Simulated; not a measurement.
A nudged elastic band was laid between two geometries of C2H4OS (8 atoms, charge 0, multiplicity 1).

All numbers below come from an electronic-structure code, RKS PBE-D4/def2-SVP.

```json
{"movable images": "9", "climbing image": "yes", "spring": "5.0 eV/Å²", "optimiser": "quadratic models (default)", "start path": "through a guess of the saddle point", "force threshold": "0.05 eV/Å", "iteration limit": "60", "end points": "relaxed"}
```

Initial state:

```xyz
8
Properties=species:S:1:pos:R:3
S -1.694 0.515 -0.843
C 0.024 0.602 -0.284
C 0.784 -0.523 0.287
O 0.321 0.571 1.099
H -2.046 -0.515 -0.023
H 0.550 1.375 -0.878
H 1.881 -0.590 0.146
H 0.271 -1.492 0.441
```

Final state:

```xyz
8
Properties=species:S:1:pos:R:3
S -1.636 0.742 -0.482
C 0.112 0.314 -0.448
C 0.757 -0.987 -0.209
O 0.696 0.293 0.966
H -2.068 -0.441 0.042
H 0.632 1.072 -1.072
H 1.626 0.599 0.906
H -0.027 -1.649 0.241
```

(1) Which bonds break or form, and what moves?

(2) What energy profile does the band end with?

(3) What is the geometry of the highest image?

(4) What are the harmonic wavenumbers there?

The band took 11 iterations and about 3 core-minutes.

Results:

(1) Bonds broken: C3–H7. Bonds formed: O4–H7.

(2) The run converged. The highest image is number 7 of 0 to 10, 302.5 kJ/mol above the first end and 16.8 kJ/mol above the last; the last end lies 285.7 kJ/mol above the first. A vibrational analysis at the climbing image gives one clearly imaginary mode, 865i cm⁻¹: a first-order saddle point. The orbitals stay closed-shell, which can raise the energy where a bond breaks towards radicals; this wasn't checked here.

```json
{"image": "0", "path coordinate (Å)": "0.00", "energy (kJ/mol)": "0.0", "C3–H7 (Å)": "1.11", "O4–H7 (Å)": "2.17"}
{"image": "1", "path coordinate (Å)": "0.21", "energy (kJ/mol)": "3.9", "C3–H7 (Å)": "1.11", "O4–H7 (Å)": "2.12"}
{"image": "2", "path coordinate (Å)": "0.42", "energy (kJ/mol)": "23.3", "C3–H7 (Å)": "1.10", "O4–H7 (Å)": "2.00"}
{"image": "3", "path coordinate (Å)": "0.63", "energy (kJ/mol)": "70.1", "C3–H7 (Å)": "1.09", "O4–H7 (Å)": "1.83"}
{"image": "4", "path coordinate (Å)": "0.84", "energy (kJ/mol)": "141.4", "C3–H7 (Å)": "1.10", "O4–H7 (Å)": "1.65"}
{"image": "5", "path coordinate (Å)": "1.05", "energy (kJ/mol)": "220.6", "C3–H7 (Å)": "1.17", "O4–H7 (Å)": "1.45"}
{"image": "6", "path coordinate (Å)": "1.26", "energy (kJ/mol)": "284.3", "C3–H7 (Å)": "1.30", "O4–H7 (Å)": "1.25"}
{"image": "7", "path coordinate (Å)": "1.47", "energy (kJ/mol)": "302.5", "C3–H7 (Å)": "1.51", "O4–H7 (Å)": "1.07"}
{"image": "8", "path coordinate (Å)": "1.70", "energy (kJ/mol)": "296.9", "C3–H7 (Å)": "1.75", "O4–H7 (Å)": "1.00"}
{"image": "9", "path coordinate (Å)": "1.93", "energy (kJ/mol)": "289.4", "C3–H7 (Å)": "1.96", "O4–H7 (Å)": "0.98"}
{"image": "10", "path coordinate (Å)": "2.16", "energy (kJ/mol)": "285.7", "C3–H7 (Å)": "2.12", "O4–H7 (Å)": "0.98"}
```

(3) 
```xyz
8
Properties=species:S:1:pos:R:3
S -1.660 0.648 -0.565
C 0.118 0.441 -0.402
C 0.825 -0.835 -0.148
O 0.579 0.517 1.004
H -1.991 -0.502 0.089
H 0.595 1.204 -1.050
H 1.539 0.073 0.821
H 0.089 -1.603 0.195
```

(4) 865i, 246, 338, 356, 508, 637, 793, 872, 933, 1042, 1116, 1171, 1213, 1298, 2583, 2601, 2964, 3031 cm⁻¹.

Time of the run: 3.3 min on 1 thread of Arm Neoverse V2, with other jobs on the host, peak memory 0.25 GiB.
